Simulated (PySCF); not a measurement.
PySCF input:

```python
from pyscf import gto, scf, dft

mol = gto.M(
    atom='''
    O     0.48055385    1.23179566    0.07123776
    C     0.08562762    0.07027235   -0.02389028
    N     1.00626554   -0.92842649    0.11309204
    C    -1.36042777   -0.31419675   -0.10205132
    H    -1.96283413    0.55313497   -0.36202520
    H    -1.50169577   -1.10859351   -0.83655991
    H    -1.68137161   -0.70252237    0.86657569
    H     1.90641279   -0.63385265   -0.27388722
    ''',
    basis='def2-tzvpd',
    charge=0,
    spin=1,
    verbose=4,
)

mf = dft.UKS(mol, xc='tpssh').density_fit(auxbasis='def2-universal-jkfit')
mf.grids.level = 3
mf.conv_tol = 1e-9
mf.max_cycle = 100
mf.max_memory = 1500
mf.kernel()
if not mf.converged:
    mf = mf.newton()
    mf.kernel(mf.make_rdm1())
for _ in range(2):
    mo, _, stable, _ = mf.stability(return_status=True)
    if stable:
        break
    mf.kernel(mf.make_rdm1(mo, mf.mo_occ))
mf.analyze()
```

### Question
Predict the final energy.

### Answer
-208.62772 Eh (TPSSh/def2-TZVPD).

It need not be the lowest isomer of its formula.
